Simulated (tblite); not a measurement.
Compound: C3H5F.
SMILES: `FC1CC1`

Computed with GFN2-xTB (tblite): harmonic, unscaled wavenumbers at the GFN2-xTB geometry, gas phase. Errors from tens to a few hundred cm⁻¹ against measured bands are possible.

Harmonic wavenumbers (cm⁻¹): 383.4, 390.7, 784.8, 837.2, 843.7, 993.1, 1013.9, 1063.7, 1070.6, 1081.3, 1144.8, 1144.9, 1238.5, 1353.3, 1416.7, 1471.3, 3048.2, 3099.7, 3100.9, 3111.3, 3127.8.

A = 17378, B = 6843, C = 5959 MHz; mass 60.038 u (most abundant isotopes); point group Cs, symmetry number 1.

**Question.** What is the zero-point energy?

**Answer.** ½Σν̃ = 15860 cm⁻¹ = 45.35 kcal/mol.

**Question.** Give the ideal-gas entropy at 298.15 K and 1 bar in the rigid-rotor, harmonic-oscillator model (classical rotation).

**Answer.** Translation 38.22, rotation 23.63, vibration 3.18: S = 65.0 cal/(mol K).

**Question.** And Cp and H(298.15 K) − H(0)?

**Answer.** Cp = 15.43 cal/(mol K), of which vibrations give 7.48 (their classical limit is 21 R = 41.7); H(298.15 K) − H(0) = 3.06 kcal/mol without the zero-point energy, 0.69 from vibrations.

**Question.** How do the functions run with temperature in this model?

**Answer.** 
| T (K) | S (cal/(mol K)) | Cp (cal/(mol K)) | H − H(0) (kcal/mol) | G − H(0) (kcal/mol) | ln q(vib) |
| --- | --- | --- | --- | --- | --- |
| 50 | 47.7 | 8.0 | 0.40 | -1.99 | 0.00 |
| 100 | 53.3 | 8.4 | 0.80 | -4.52 | 0.01 |
| 373.15 | 68.9 | 19.1 | 4.35 | -21.36 | 0.78 |
| 500 | 75.3 | 24.6 | 7.14 | -30.50 | 1.51 |
| 750 | 86.8 | 32.0 | 14.30 | -50.80 | 3.27 |
| 1000 | 96.7 | 36.7 | 22.93 | -73.77 | 5.15 |

q(vib) and H(0) count from the zero-point level.

**Question.** What must be added to the electronic energy to get the Gibbs energy at 298.15 K and 1 bar?

**Answer.** ZPE + [H(298.15 K) − H(0)] − T·S = 45.35 + 3.06 − 19.39 = 29.02 kcal/mol.
